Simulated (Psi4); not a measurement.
# FO (Oxygen monofluoride): a chain of runs

We compute a structure relaxation (UPBEh-3c/def2-mSVP), then vibrational wavenumbers, then the energy (UCCSD(T)/def2-TZVP) of FO (Oxygen monofluoride). 

The results are computed with Psi4 1.11.

## 1. The structure to begin with

FO has 2 atoms, charge 0, and is taken as a doublet. As SMILES, `[O]F`. The coordinates come from a GFN2-xTB relaxation. The run starts from this shape.

Bond lengths: O1–F2 1.298 Å.

## 2. A geometry optimisation at UPBEh-3c/def2-mSVP (density fitting) (run 1)

Input file fo.xyz:

```xyz
2
FO
O      0.000000     0.000000     0.000000
F      0.000000     0.000000     1.298450
```

Input file fo.py:

```python
import psi4

psi4.set_memory(1600000000)
psi4.set_num_threads(1)
psi4.set_output_file('fo.out', False)

with open('fo.xyz') as f:
    atoms = ''.join(f.readlines()[2:])
m = psi4.geometry('0 2\n' + atoms + '')

psi4.set_options({
    'reference': 'uks',
    'geom_maxiter': 60,
})

energy_value = psi4.optimize('pbeh-3c', molecule=m)
print('E =', round(energy_value, 9))
m.save_xyz_file('final.xyz', False)
for k, v in sorted(psi4.core.scalar_variables().items()):
    print(f'{k:45s} {v:18.10f}')
```

On the command line:

```sh
$ python fo.py
```

fo.out:

```text
Psi4 1.11 release

gradient() will perform analytic gradient computation.

   => Loading Basis Set <=

    Name: DEF2-MSVP
    Role: ORBITAL
    Keyword: BASIS

   => PBEH3C: Empirical Dispersion <=

        s6 =       1.000000
        s8 =       0.000000
        a1 =       0.486000
        a2 =       4.500000

[... 183 lines left out ...]
   @S^2 Expected:                7.500000000E-01
[... 323 lines left out ...]
   @DF-UKS iter   9:  -174.52972736824611   -1.82297e-10   7.26499e-08 DIIS
[... 230 lines left out ...]
   @DF-UKS iter   4:  -174.52977542584594   -4.31127e-07   9.68913e-06 DIIS
[... 230 lines left out ...]
   @DF-UKS iter   0:  -174.52921097945003   -1.74529e+02   1.14645e-04
[... 186 lines left out ...]
	  Convergence Criteria     1.00e-06 *    3.00e-04 *             o    1.20e-03 *             o
[... 4 lines left out ...]
Next Geometry in Ang
	Fragment 1 (Ang)

	    O   0.0000000000   0.0000000000  -0.7236372514
	    F   0.0000000000   0.0000000000   0.6092419419

    Final optimized geometry and variables:
    Molecular point group: c2v
    Full point group: C_inf_v

    Geometry (in Angstrom), charge = 0, multiplicity = 2:

    O            0.000000000000     0.000000000000    -0.723601298589
    F            0.000000000000     0.000000000000     0.609205989072

[set-up sections that repeat, and orbital energies of the middle runs, are left out above]
```

The script printed:

```text
Optimizer: Optimization complete!
E = -174.529776009
CURRENT ENERGY                                   -174.5297760094
CURRENT REFERENCE ENERGY                         -174.5297760094
DD SOLVATION ENERGY                                 0.0000000000
DFT FUNCTIONAL TOTAL ENERGY                      -174.5313627967
DFT TOTAL ENERGY                                 -174.5297760094
DFT VV10 ENERGY                                     0.0000000000
DFT XC ENERGY                                     -10.9597908464
DISPERSION CORRECTION ENERGY                       -0.0001143830
GRID ELECTRONS ALPHA                                9.0000009678
GRID ELECTRONS BETA                                 8.0000009080
GRID ELECTRONS TOTAL                               17.0000018757
NUCLEAR REPULSION ENERGY                           28.5868478669
ONE-ELECTRON ENERGY                              -299.0210790545
OPTIMIZATION ITERATIONS                             4.0000000000
PBEH3C DISPERSION CORRECTION ENERGY                -0.0001143830
PCM POLARIZATION ENERGY                             0.0000000000
PE ENERGY                                           0.0000000000
SCF ITERATION ENERGY                             -174.5297760094
SCF ITERATIONS                                      9.0000000000
SCF TOTAL ENERGY                                 -174.5297760094
TWO-ELECTRON ENERGY                               106.8626592374
XC GRID RADIAL POINTS                              75.0000000000
XC GRID SPHERICAL POINTS                          302.0000000000
XC GRID TOTAL POINTS                            42023.0000000000
```

Run time: 6.6 s. Hardware: 1 thread of Intel Xeon 6975P-C (Granite Rapids), shared host; peak memory 0.26 GiB.

The path in brief:

| step | energy from the first frame kept (eV) | largest force (eV/Å) |
| --- | --- | --- |
| 0 | 0.0000 | 1.7740 |
| 1 | -0.0281 | 0.3551 |
| 2 | -0.0294 | 0.0358 |
| 3 | -0.0295 | 0.0037 |

After the run. Bond lengths: O1–F2 1.333 Å.

## 3. Vibrational wavenumbers at UPBEh-3c/def2-mSVP (density fitting) (run 2)

Input file fo.dat:

```
memory 1600 MB

molecule m {
  0 2
  O      0.000000     0.000000    -0.018653
  F      0.000000     0.000000     1.314154
}

set {
  reference uks
  t 400.0
  rotational_symmetry_number 1
}

e_tot, wfn = frequency('pbeh-3c', return_wfn=True)
```

On the command line:

```sh
$ psi4 -i fo.dat -o fo.out -n 1
```

fo.out:

```text
Psi4 1.11 release

         ----------------------------------------------------------
                                   FINDIF
         ----------------------------------------------------------

[... 247 lines left out ...]
   @S^2 Observed:                7.535704402E-01
[... 268 lines left out ...]
    Nuclear Repulsion Energy =             28.5676089084849387
[... 207 lines left out ...]
    Empirical Dispersion Energy =           0.0015819364298889
[... 243 lines left out ...]
 Dipole Z            :          0.5453886           -0.5781738           -0.0327852
[... 326 lines left out ...]
    Translational S                         38.048 [cal/(mol K)]      159.193 [J/(mol K)]       0.06063342 [mEh/K] (mol. weight = 34.9933 [u], P = 101325.00 [Pa])
[... 58 lines left out ...]
    Psi4 run time: 0:00:07.00

[set-up sections that repeat, and orbital energies of the middle runs, are left out above]
```

It took 8.1 s on 1 thread of Intel Xeon 6975P-C (Granite Rapids), shared host; peak memory 0.26 GiB.

## 4. A single-point energy at UCCSD(T)/def2-TZVP (run 3)

Input file job.inp:

```
memory 1.6 GB

molecule geom {
  0 2
  O      0.000000     0.000000    -0.018653
  F      0.000000     0.000000     1.314154
  units angstrom
  symmetry c1
}

set reference uhf
set scf_type pk
set num_frozen_docc 2

e = energy('ccsd(t)/def2-TZVP')
```

On the command line:

```sh
$ psi4 job.inp job.out -n 1
```

job.out:

```text
Psi4 1.11 release

   => Loading Basis Set <=

    Name: DEF2-TZVP
    Role: ORBITAL
    Keyword: BASIS

         ---------------------------------------------------------
                                   SCF
                              UHF Reference
                        1 Threads,   1525 MiB Core
         ---------------------------------------------------------

  ==> Geometry <==

    Molecular point group: c1
    Full point group: C_inf_v

    Geometry (in Angstrom), charge = 0, multiplicity = 2:

[... 89 lines left out ...]
   @UHF iter   5:  -174.20247052630185   -1.43512e-03   2.65506e-04 ADIIS/DIIS
[... 14 lines left out ...]
   @Spin Contamination Metric:   1.410528868E-02
[... 75 lines left out ...]
 Dipole Y            :         -0.0000000            0.0000000           -0.0000000
[... 160 lines left out ...]
    R_Convergence   =     1.0e-07
[... 104 lines left out ...]
      * CCSD total energy                     = -174.661499295569854
[... 16 lines left out ...]
    Number of ijk index combinations:
    Spin Case AAA:                                  35
    Spin Case BBB:                                  20
    Spin Case AAB:                                 126
    Spin Case ABB:                                 105
    AAA (T) energy                             =   -0.000321052722690
    BBB (T) energy                             =   -0.000366041473029
    AAB (T) energy                             =   -0.007648957887760
    ABB (T) energy                             =   -0.007188424072245
    (T) energy                                   =   -0.015524476155725
      * CCSD(T) total energy                     = -174.677023771725572

    Psi4 run time: 0:00:08.72
```

It took 9.6 s on 1 thread of Intel Xeon 6975P-C (Granite Rapids), shared host; peak memory 0.36 GiB.

## 5. Outcome

| quantity | value |
| --- | --- |
| run 1, UPBEh-3c/def2-mSVP: total energy at the end | -174.52978 Eh |
| run 1, UPBEh-3c/def2-mSVP: dipole moment | 0.08 D |
| run 1, UPBEh-3c/def2-mSVP: HOMO energy (highest over α and β) | -10.30 eV |
| run 1, UPBEh-3c/def2-mSVP: LUMO energy (lowest over α and β) | -3.19 eV |
| run 1, UPBEh-3c/def2-mSVP: bond length | 1.333 Å |
| run 1, UPBEh-3c/def2-mSVP: ⟨S²⟩ | 0.754 |
| run 2, UPBEh-3c/def2-mSVP: harmonic wavenumber | 1203 cm⁻¹ |
| run 2, UPBEh-3c/def2-mSVP: zero-point energy | 7.2 kJ/mol |
| run 2, UPBEh-3c/def2-mSVP: ideal-gas entropy at 400 K (symmetry number 1 as used) | 52.6 cal/(mol K) |
| run 3, UCCSD(T)/def2-TZVP: total energy | -174.67702 Eh |
| run 3, UCCSD(T)/def2-TZVP: HOMO energy (Hartree–Fock orbitals) (highest over α and β) | -14.64 eV |
| run 3, UCCSD(T)/def2-TZVP: LUMO energy (Hartree–Fock orbitals) (lowest over α and β) | 2.08 eV |
| run 3, UCCSD(T)/def2-TZVP: correlation energy (2 core orbitals frozen) | -473.7 mEh |
| run 3, UCCSD(T)/def2-TZVP: (T) correction | -15.52 mEh |
| run 3, UCCSD(T)/def2-TZVP: ⟨S²⟩ | 0.764 |
| run 3, UCCSD(T)/def2-TZVP: T1 diagnostic | 0.040 |

**Reading.** The optimisation (run 1, UPBEh-3c/def2-mSVP) took 4 steps and changed the energy by -0.029 eV. The one mode is real, so the shape is a minimum at this level. The triples (run 3, UCCSD(T)/def2-TZVP) make up 3.3 % of the correlation energy.
